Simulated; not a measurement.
Cartesian coordinates in Å:
```
C -0.652 0.766 -0.587
C -0.193 -0.313 0.313
F -1.172 -0.910 1.005
C 1.060 -0.711 0.473
F 1.392 -1.696 1.308
H -1.362 0.375 -1.321
H -1.156 1.551 -0.017
H 0.191 1.207 -1.118
H 1.893 -0.269 -0.056
```

Total charge 0; spin multiplicity 1.

Question: List the r2SCAN/def2-TZVPP orbital energies in eV. (An estimate is asked.)

Answer: The calculation gave: Occupied: -666.75, -666.71, -275.46, -275.11, -273.57, -32.61, -32.24, -21.04, -18.54, -15.52, -13.99, -13.41, -12.35, -11.81, -11.28, -10.60, -10.46, -9.82, -9.06, -6.07. Lowest empty: -0.11, 1.05, 1.54, 2.52, 3.40, 3.52, 4.09, 5.10.
